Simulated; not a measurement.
A made-up structure of C$_{3}$H$_{3}$O (charge -1), singlet:

```
7
angstrom
C -0.0058 -2.0568 1.4989
C 0.3313 -1.2901 0.5835
O 0.6852 -0.4482 -0.4036
C -0.0993 0.7167 -0.4144
H 0.2519 1.3458 -1.2398
H -0.0031 1.2608 0.5347
H 0.9883 -2.1115 0.7152
```

It is relaxed with PBE-D4/def2-SVPD and then PBE0-D4/def2-TZVPD. Atoms count as bonded within 1.22 times the sum of their covalent radii (H–H: 0.88 Å). The end point is not checked to be a true minimum.

(1) Does its bonding change? (Judge from chemistry; the calculation decides.)

Results:

(1) Computed: Yes. Formed: none; broken: C2–H7.

Where it ends: The first stage lowers the energy by 2.67 eV in 15 steps. It ends as C₃H₃O ([CH][C][O][CH2]), total charge -1:
```json
{"atom": "C1", "x (Å)": "0.7607", "y (Å)": "-1.8798", "z (Å)": "1.0002"}
{"atom": "C2", "x (Å)": "0.1473", "y (Å)": "-1.1685", "z (Å)": "0.2279"}
{"atom": "O3", "x (Å)": "-0.5218", "y (Å)": "-0.4853", "z (Å)": "-0.5919"}
{"atom": "C4", "x (Å)": "-0.1868", "y (Å)": "1.0509", "z (Å)": "-0.6526"}
{"atom": "H5", "x (Å)": "0.9095", "y (Å)": "1.0224", "z (Å)": "-0.8159"}
{"atom": "H6", "x (Å)": "-0.2840", "y (Å)": "1.3313", "z (Å)": "0.4157"}
{"atom": "H7", "x (Å)": "1.3235", "y (Å)": "-2.4542", "z (Å)": "1.6911"}
```

Labels in which every atom is bracketed show which atoms are joined, not bond orders.

For scale, one of the runs: PBE0-D4/def2-TZVPD relaxation, 178 basis functions, launched by `dft run in.yaml --threads 2 --pin off --events-out ev --progress --plain --max-ram 4352MiB`. The run took about 51 s on 2 CPU threads of an Arm Neoverse V1 (shared host).
